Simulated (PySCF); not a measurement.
Point-charge models of `CC(C)C(N)=O` against its computed dipole.

Coordinates (PBE0-D3(BJ)/def2-SVP, Å) and charges (e) from the PBE0/pcSseg-1 density (PySCF):

| atom | x | y | z | Mulliken | IAO | Hirshfeld | ESP-fitted |
| --- | --- | --- | --- | --- | --- | --- | --- |
| C1 | -0.785 | -1.291 | 0.242 | -0.2184 | -0.4048 | -0.1138 | -0.4385 |
| C2 | -0.096 | 0.011 | -0.172 | -0.4258 | -0.1443 | -0.0289 | +0.3085 |
| C3 | -1.101 | 1.102 | -0.503 | -0.2070 | -0.4069 | -0.1189 | -0.5563 |
| C4 | 0.821 | 0.467 | 0.961 | +0.4496 | +0.4410 | +0.1780 | +0.6542 |
| N5 | 2.058 | -0.099 | 0.960 | -0.4062 | -0.5104 | -0.1743 | -0.9799 |
| O6 | 0.463 | 1.244 | 1.822 | -0.4264 | -0.5023 | -0.2918 | -0.5511 |
| H7 | -1.406 | -1.125 | 1.136 | +0.1256 | +0.1454 | +0.0435 | +0.1252 |
| H8 | -1.438 | -1.660 | -0.563 | +0.1234 | +0.1392 | +0.0427 | +0.1144 |
| H9 | -0.057 | -2.082 | 0.481 | +0.1106 | +0.1341 | +0.0351 | +0.0962 |
| H10 | 0.528 | -0.193 | -1.061 | +0.1185 | +0.1234 | +0.0336 | -0.0214 |
| H11 | -1.797 | 0.767 | -1.287 | +0.1095 | +0.1329 | +0.0390 | +0.1435 |
| H12 | -0.602 | 2.018 | -0.851 | +0.1197 | +0.1419 | +0.0402 | +0.1284 |
| H13 | -1.676 | 1.364 | 0.396 | +0.1322 | +0.1533 | +0.0391 | +0.1467 |
| H14 | 2.691 | 0.125 | 1.716 | +0.1976 | +0.2831 | +0.1391 | +0.4325 |
| H15 | 2.364 | -0.725 | 0.230 | +0.1971 | +0.2744 | +0.1373 | +0.3976 |

Compute μ = Σ q r for each scheme (1 e·Å = 4.803 D) and compare with the dipole of the full density.

The full density gives (1.74, -2.48, -2.15) D, 3.72 D in size; dipole vectors point from the negative to the positive end.

```tsv
scheme	μx	μy	μz	size (D)	share of the full size (%)	angle to the full dipole (°)
Mulliken	-0.07	-2.12	-2.00	2.92	78	29
IAO	1.64	-2.68	-2.46	3.99	107	4
Hirshfeld	1.48	-1.75	-1.36	2.66	72	6
ESP-fitted	1.72	-2.49	-2.17	3.72	100	0
```

Which set comes closest?

Length of the difference vector: ESP-fitted 0.02 D, IAO 0.38 D, Hirshfeld 1.11 D, Mulliken 1.85 D. Closest: ESP-fitted. ESP charges are fitted to the potential around the molecule, whose slowest-falling term is the dipole's. The schemes that divide the density aren't constrained to reproduce the dipole.

What is left for the Hirshfeld atoms' own dipoles?

The Hirshfeld atoms' densities add up to the full density, so μ = Σ q r + Σ (atomic dipoles). The atomic dipoles sum to (1.74, -2.48, -2.15) − (1.48, -1.75, -1.36) = (0.26, -0.73, -0.79) D, 1.11 D in size.

With the origin at the mean of the coordinates, (-0.002, -0.005, 0.234) Å, which are the largest single terms, by size, of the Mulliken dipole along the direction of the full one?

O6 +3.15, H15 +1.51, N5 -1.18, H13 -1.14, C3 +0.82 D; all 15 atoms together +2.54 D. The single terms depend on the origin, their sum doesn't.

Give the size of the full dipole in other units.

3.72 D = 1.462 au = 0.774 e·Å = 12.40 × 10⁻³⁰ C·m.

One conformer (not necessarily the lowest) at the PBE0-D3(BJ)/def2-SVP geometry, without solvent, vibrations or thermal averaging.

The values belong to the conformer `[CH3:1][CH:2]([CH3:3])[C:4]([NH2:5])=[O:6]`: C1–C2–C4–N5 85°, H–N5–C4–C2 -177°, H–N5–C4–C2 4°.

Time and hardware: the PBE0/pcSseg-1 NMR shielding run behind this (15 atoms in its input) took 16 s of wall time on one thread of Arm Neoverse V2, with a peak memory of 0.76 GiB. The host was shared with other jobs, which can slow a run.
